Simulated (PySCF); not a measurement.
First SCF of a structure search on singlet CCl₄, at a hand-made see-saw geometry. PySCF input:

```python
from pyscf import gto, scf, dft
mol = gto.M(atom='''
C      0.000000     0.000000     0.000000
Cl     0.000000     1.733400     0.151700
Cl    -0.000000    -1.733400     0.151700
Cl     1.371100     0.000000     1.071300
Cl    -1.371100     0.000000     1.071300''',
    basis={'C': 'def2-TZVP', 'Cl': 'def2-TZVP'},
    charge=0, spin=0)
mf = dft.RKS(mol, xc='PBE0')
mf.grids.atom_grid = (50, 194)
aux = {'C': 'def2-universal-JKFIT', 'Cl': 'def2-universal-JKFIT'}
mf = mf.density_fit(auxbasis=aux)
mf.conv_tol = 1e-08
mf.diis_space = 10
mf.max_cycle = 60
mf.init_guess = 'minao'
mf.verbose = 4
mf.kernel()
```

Excerpt of the output (cycles and frontier levels):

```
init E= -1879.37841496177
  HOMO = -0.268897589597054  LUMO = -0.1712057505469  gap/eV = 2.65833
cycle= 1 E= -1877.89498784  delta_E= 1.48  |g|= 0.739  |ddm|= 2.36
  HOMO = -0.257769301670301  LUMO = -0.25478745672905  gap/eV = 0.08114
cycle= 2 E= -1876.75197659152  delta_E= 1.14  |g|= 2.29  |ddm|= 2.75
  HOMO = -0.250023768677977  LUMO = -0.171428659508546  gap/eV = 2.13868
cycle= 3 E= -1878.02949744129  delta_E= -1.28  |g|= 0.18  |ddm|= 2.62
  HOMO = -0.260283323667519  LUMO = -0.171854298501657  gap/eV = 2.40628
cycle= 4 E= -1878.03460345218  delta_E= -0.00511  |g|= 0.112  |ddm|= 0.263
  HOMO = -0.266231935387438  LUMO = -0.165060635287695  gap/eV = 2.75301
cycle= 5 E= -1878.03745743941  delta_E= -0.00285  |g|= 0.0165  |ddm|= 0.106
  HOMO = -0.264713219081696  LUMO = -0.162077291665842  gap/eV = 2.79287
cycle= 6 E= -1878.03751670578  delta_E= -5.93e-05  |g|= 0.00636  |ddm|= 0.0166
  HOMO = -0.265263191411303  LUMO = -0.162304418962496  gap/eV = 2.80165
cycle= 7 E= -1878.03752500741  delta_E= -8.3e-06  |g|= 0.00191  |ddm|= 0.0059
  HOMO = -0.265190635043349  LUMO = -0.16224590203446  gap/eV = 2.80127
cycle= 8 E= -1878.03752622271  delta_E= -1.22e-06  |g|= 0.000787  |ddm|= 0.00312
  HOMO = -0.265182102580683  LUMO = -0.162227603517852  gap/eV = 2.80153
cycle= 9 E= -1878.03752640049  delta_E= -1.78e-07  |g|= 0.000173  |ddm|= 0.000891
  HOMO = -0.265188296720441  LUMO = -0.162220817382792  gap/eV = 2.80189
cycle= 10 E= -1878.03752641466  delta_E= -1.42e-08  |g|= 4.28e-05  |ddm|= 0.000401
  HOMO = -0.265187941621303  LUMO = -0.162219426725883  gap/eV = 2.80192
cycle= 11 E= -1878.03752641545  delta_E= -7.85e-10  |g|= 1.29e-05  |ddm|= 0.0001
  HOMO = -0.265188712000363  LUMO = -0.162221650467963  gap/eV = 2.80188
Extra cycle  E= -1878.03752641539  delta_E= 5.59e-11  |g|= 2.15e-05  |ddm|= 2.69e-05
converged SCF energy = -1878.03752641539
```

No lower solution of this spin was found by a stability analysis within the restricted form, which does not test spin polarisation.

The search for the lowest solution, with the stability check, took 14 s on 4 threads of a shared Arm Neoverse V2 host, with 179 basis functions; the process peaked at 0.57 GiB.
